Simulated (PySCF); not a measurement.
Constitutional and geometric isomers with formula C4H8. Isolated molecules, 0 K electronic values unless said otherwise. One relaxed conformer stands for each flexible species; it need not be the lowest. Strings in code marks are SMILES.

The brightest of the four lowest singlets (TDA) from two functionals at the same geometries (CAM-B3LYP-D3(BJ)/def2-TZVP), both in PySCF: PBE-D3(BJ)/def2-TZVP and TPSSh-D3(BJ)/def2-TZVP. Excitations are Tamm–Dancoff values on a coarser integration grid. The basis has no diffuse functions, so Rydberg states are missing or too high.

| species | PBE-D3(BJ)/def2-TZVP (eV) | TPSSh-D3(BJ)/def2-TZVP (eV) |
|---|---|---|
| `C(C=C)C` (C–C–C–C torsion 120°) | 7.54 | 7.92 |
| `C=C(C)C` | 7.53 | 7.76 |
| `C(/C)=C\C` | 7.60 | 7.83 |
| `C(/C)=C/C` | 7.72 | 7.94 |

Over these rows, drawn at random from the members with no instability flagged (it was tested for open shells, ions and some series alone), PBE minus TPSSh-D3(BJ): mean -0.27 eV, from -0.38 eV to -0.22 eV.
